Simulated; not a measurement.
A nudged elastic band was laid between two geometries of CH$_{6}$BN (9 atoms, charge 0, multiplicity 1).

Method: RKS BLYP-D4/def2-TZVP.

```json
{
 "movable images": "5",
 "climbing image": "yes",
 "spring": "5.0 eV/Å²",
 "optimiser": "quadratic models (default)",
 "start path": "IDPP",
 "force threshold": "0.03 eV/Å",
 "iteration limit": "60",
 "end points": "relaxed"
}
```

Initial state:

```xyz
9
Properties=species:S:1:pos:R:3
B 0.419 1.230 -0.116
C 0.288 -0.310 -0.242
N -0.525 -1.017 0.760
H 1.222 1.801 -0.797
H -0.316 1.870 0.585
H -0.103 -0.386 -1.296
H 1.282 -0.785 -0.315
H -0.795 -1.948 0.441
H -1.383 -0.502 0.961
```

Final state:

```xyz
9
Properties=species:S:1:pos:R:3
B 0.328 0.927 0.139
C 0.050 -0.279 -0.846
N -0.282 -0.516 0.625
H 1.446 1.101 0.539
H -0.482 1.809 0.218
H -0.841 -0.329 -1.470
H 0.840 -0.947 -1.189
H 0.297 -1.194 1.114
H -1.267 -0.619 0.853
```

(1) What changes between the two ends?

(2) Give the energies along the band, and the barrier.

(3) What is the geometry of the highest image?

(4) What are the harmonic wavenumbers there?

The band took 7 iterations and roughly 110 core-seconds.

## Answers

(1) Bonds formed: B1–N3. The height of N3 over the plane of its neighbours goes from -0.37 to -0.26 Å.

(2) It converged. The highest image is number 2 of 0 to 6, 3.3 kcal/mol above the first end and 14.3 kcal/mol above the last; the last end lies 11.0 kcal/mol below the first. A vibrational analysis at the climbing image gives one clearly imaginary mode, 289i cm⁻¹: a first-order saddle point.

| image | path coordinate (Å) | energy (kcal/mol) | B1–N3 (Å) | height of N3 over the plane of its neighbours (Å) |
| --- | --- | --- | --- | --- |
| 0 | 0.00 | 0.0 | 2.59 | -0.37 |
| 1 | 0.57 | 1.6 | 2.54 | -0.37 |
| 2 | 1.13 | 3.3 | 2.40 | -0.37 |
| 3 | 1.57 | 2.0 | 2.23 | -0.35 |
| 4 | 2.01 | -2.0 | 2.00 | -0.32 |
| 5 | 2.45 | -8.1 | 1.75 | -0.30 |
| 6 | 2.89 | -11.0 | 1.64 | -0.26 |

(3) 
```xyz
9
Properties=species:S:1:pos:R:3
B 0.455 1.202 -0.078
C 0.162 -0.292 -0.485
N -0.408 -0.867 0.773
H 1.539 1.700 -0.168
H -0.447 1.854 0.372
H -0.496 -0.381 -1.375
H 1.080 -0.848 -0.720
H -0.438 -1.887 0.738
H -1.359 -0.528 0.924
```

(4) 289i, 297, 341, 649, 778, 865, 928, 985, 1049, 1126, 1201, 1230, 1342, 1450, 1598, 2527, 2603, 2834, 2984, 3377, 3464 cm⁻¹.

Run time: 57 s on 2 threads of Arm Neoverse V2 (shared host), peak memory 0.18 GiB.
